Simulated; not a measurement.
Abstraction of H: SiH2(OH)(SiH3) + CHO2 → SiH(OH)(SiH3) + CH2O2

Species: SiH2(OH)(SiH3) (disilanol), singlet; CHO2 `O=[C]O`, doublet; SiH(OH)(SiH3), doublet; CH2O2 (formic acid) `O=CO`, singlet. A radical takes H: the energy is the difference in strength between the Si–H bond broken and the C–H bond made.

Shapes, held fixed at every level: PBE0-D4/def2-TZVP. Flexible molecules stand in one conformer, not always the lowest. Programs: an electronic-structure code. The zero-point and thermal change to 298 K, harmonic and unscaled (PBE0-D4/def2-TZVP), is +10.4 kJ/mol.

```
                level                    kind  ΔH(298 K) (kJ/mol)  less CCSD(T)/CBS estimate core time (sum over the molecules)
       MP2/def2-TZVPP     perturbation theory               -48.8                       -4.6                                  –
  B3LYP-D4/def2-TZVPP           global hybrid               -43.7                       +0.5                               16 s
r2SCAN0-D4/def2-TZVPP           global hybrid               -45.6                       -1.4                               20 s
   wB97M-V/def2-TZVPP  range-separated hybrid               -43.3                       +0.9                               40 s
    B2PLYP/def2-TZVPP           double hybrid               -42.2                       +2.0                               20 s
   CCSD(T)/def2-TZVPP   coupled cluster or CI               -43.0                       +1.2                            2.7 min
      CCSD/def2-TZVPP   coupled cluster or CI               -43.0                       +1.2                                  –
 CCSD(T)/CBS estimate   coupled cluster or CI               -44.2                        0.0                              6 min
```

The highest level, CCSD(T)/CBS estimate, gives ΔH(298 K) = -44.2 kJ/mol; the levels span -48.8 to -42.2. The column of differences is taken from that level and isn't an error. No measured value is set beside it here. Open shells run unrestricted. The CBS estimate extrapolates MP2 from def2-TZVPP and def2-QZVPP and adds CCSD(T) − MP2 in the triple-zeta set, cores frozen. Core time is wall time times threads, on shared x86 and Arm servers, and rough.

Time and hardware: 24 of the runs behind this (inputs of 4 to 9 atoms) took 1.4 to 80 s of wall time each (median 4.1 s), on 2 threads of AMD EPYC or AMD EPYC 7R13 (where recorded), plus one NVIDIA H100 GPU for one of the runs. Among them: B3LYP-D4/def2-TZVPP single point (4 runs), 1.4 to 3.7 s each on 2 threads; PBE0-D4/def2-TZVP vibrational analysis (4 runs), 13 to 80 s each on 2 threads. Launch command of the longest: `dft run in.yaml --threads 2 --pin off --events-out ev --progress --plain --max-ram 22528MiB --backend cpu`. The times give a sense of scale, and aren't a controlled comparison. Some hosts and some GPUs were shared with other jobs. The program was a development build.
